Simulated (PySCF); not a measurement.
## Dipole moment and polarisability across levels of theory

C4H4O2.
Geometry (PBE0-D3(BJ)/def2-SVP, Å), atoms numbered from 1 in this order:
```
atom  x, y, z in Å
C1     1.6541   -0.4305    0.5257
C2     0.4381    0.0035    0.2356
C3    -0.7243   -0.3415   -0.6532
C4    -1.3319    0.8885    0.0100
O5    -2.3313    1.5179   -0.0151
O6    -0.2099    1.1124    0.7810
H7     2.2682    0.0896    1.2622
H8     2.0501   -1.3146    0.0266
H9    -0.5633   -0.2426   -1.7364
H10   -1.2498   -1.2827   -0.4364
```

PySCF, dipoles from the SCF density, polarisabilities from static response with core orbitals frozen. Geometry: PBE0-D3(BJ)/def2-SVP; no solvent, vibrations or thermal averaging.

**Question.** Which levels come closest to the reference values?

**Answer.** 

| level | μ (D) | error (%) | α (Å³) | error (%) | anisotropy (Å³) |
| --- | --- | --- | --- | --- | --- |
| LDA/def2-SVPD | 3.560 | +0.8 | 8.27 | +3.4 | 5.67 |
| PBE/def2-SVPD | 3.441 | -2.5 | 8.22 | +2.8 | 5.65 |
| B3LYP/def2-SVPD | 3.646 | +3.3 | 8.01 | +0.1 | 5.46 |
| PBE0/def2-SVPD | 3.629 | +2.8 | 7.91 | -1.2 | 5.39 |
| BHandHLYP/def2-SVPD | 3.862 | +9.4 | 7.72 | -3.4 | 5.24 |
| CAM-B3LYP/def2-SVPD | 3.747 | +6.1 | 7.90 | -1.2 | 5.36 |
| wB97X-D/def2-SVPD | 3.693 | +4.6 | 7.91 | -1.1 | 5.31 |
| LC-wPBE/def2-SVPD | 3.719 | +5.3 | 7.74 | -3.2 | 5.28 |
| HF/def2-SVPD | 4.114 | +16.5 | 7.49 | -6.4 | 5.05 |
| PBE0/6-31G* | 3.423 | -3.0 | 6.45 | -19.4 | 5.78 |
| PBE0/def2-SVP | 3.430 | -2.8 | 6.62 | -17.2 | 5.60 |
| PBE0/6-31+G* | 3.709 | +5.1 | 7.53 | -5.9 | 5.72 |
| PBE0/aug-cc-pVDZ | 3.547 | +0.5 | 8.07 | +0.9 | 5.47 |
| PBE0/def2-TZVP | 3.495 | -1.0 | 7.59 | -5.2 | 5.56 |
| PBE0/def2-TZVPD | 3.536 | +0.2 | 8.07 | +0.9 | 5.41 |

Reference dipole: 3.530 D (measured, gas; NIST CCCBDB Release 22 (SRD 101), experimental dipoles). Reference polarisability: 8.000 Å³ (measured, gas; NIST CCCBDB Release 22 (SRD 101), experimental polarizabilities). The anisotropy is √(½[(α1 − α2)² + (α2 − α3)² + (α3 − α1)²]). For the dipole, the smallest error is 0.2% (PBE0/def2-TZVPD) and the largest 16.5% (HF/def2-SVPD). For the polarisability, the smallest error is 0.1% (B3LYP/def2-SVPD) and the largest 19.4% (PBE0/6-31G*). The dipole runs from 3.42 D (PBE0/6-31G*) to 4.11 D (HF/def2-SVPD). In one basis (def2-SVPD) the functionals order the polarisability from HF (lowest) to LDA (highest), a spread of 10%. With PBE0 the polarisability is 6.89 Å³ without diffuse functions (mean of 6-31G*, def2-SVP and def2-TZVP) and 7.89 Å³ with them (mean of 6-31+G*, def2-SVPD, aug-cc-pVDZ and def2-TZVPD). Measured values can belong to vibrating molecules; the computed ones are for one fixed geometry.

Cost: 15 timed runs behind this (inputs of 10 atoms) took 6.7 to 80 s of wall time each (median 35 s), on one thread of Arm Neoverse V1. Of these: TDDFT PBE0/6-31G*, 6.7 s; TDDFT HF/def2-SVPD, 11 s; TDDFT BHandHLYP/def2-SVPD, 31 s; TDDFT wB97X-D/def2-SVPD, 45 s; TDDFT LDA/def2-SVPD, 51 s; TDDFT PBE/def2-SVPD, 80 s. Each time covers all that its run computed. The hosts were shared with other jobs, which can slow a run.
